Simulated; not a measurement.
`Fc1ccccc1F` + H₂ → `Fc1ccccc1` + H–F at 500 K and 1 bar (hydrogenolysis of a C–F bond).

Calculated with an electronic-structure code (gas phase, PBE0-D4/def2-TZVP geometries, no zero-point term in ΔE). CBS: MP2 limit from def2 TZ/QZ plus the TZ coupled-cluster correction, frozen cores. This one scheme is used for every species.

```json
{"species": "`Fc1ccccc1F`", "CCSD(T)/CBS energy (Eh)": "-430.28503", "H − E (kJ/mol)": "267.1", "S (J/(mol·K))": "387.5"}
{"species": "H₂", "CCSD(T)/CBS energy (Eh)": "-1.17544", "H − E (kJ/mol)": "41.0", "S (J/(mol·K))": "145.5"}
{"species": "`Fc1ccccc1`", "CCSD(T)/CBS energy (Eh)": "-331.10865", "H − E (kJ/mol)": "283.7", "S (J/(mol·K))": "363.0"}
{"species": "H–F", "CCSD(T)/CBS energy (Eh)": "-100.39570", "H − E (kJ/mol)": "39.4", "S (J/(mol·K))": "188.7"}
```

H − E and S are ideal-gas, rigid-rotor, harmonic terms from PBE0-D4/def2-TZVP. For small species the MP2-based limit differs from directly extrapolated CCSD(T) by up to some mEh (0.8 for H₂); such offsets cancel only in part. 1 Eh = 2625.50 kJ/mol, R = 8.31446 J/(mol·K).

Task: By hand: ΔE, ΔH, ΔS and ΔG.

Result: ΔE = (-331.10865) + (-100.39570) − (-430.28503) − (-1.17544) = -0.04388 Eh = -115.2 kJ/mol. Δ(H − E) = 283.7 + 39.4 − 267.1 − 41.0 = 15.0, so ΔH = -100.2 kJ/mol. ΔS = 363.0 + 188.7 − 387.5 − 145.5 = 18.7 J/(mol·K). ΔG = -100.2 − 500 × (18.7)/1000 = -109.5 kJ/mol.

Task: By hand: the equilibrium constant, and the temperature at which ΔG would vanish if ΔH and ΔS stayed fixed.

Result: log₁₀ K = −ΔG/(RT ln 10) = 11.4. ΔH and −TΔS have one sign here, so there is no such temperature.

ΔH outweighs TΔS. A doubt of 5 kJ/mol in ΔE shifts log₁₀ K by 0.5 here. These are equilibria of isolated gas molecules and say nothing of rates. Largest T1 diagnostic: 0.012 (customary marks: 0.02 for closed shells, 0.045 for open ones).

Wall times of runs on species here (2 to 12 atoms): PBE0-D4/def2-TZVP relaxation (4 runs), 0.15 to 25 s each on 2 to 4 threads, plus one NVIDIA H100 GPU for one of the runs; PBE0-D4/def2-TZVP vibrational analysis (4 runs), 0.15 s to 4.7 min each on 2 to 4 threads, plus one NVIDIA H100 GPU for one of the runs. They ran on AMD EPYC 7R13 or Intel Xeon (where recorded). Some hosts and some GPUs were shared, and the program was a development build.
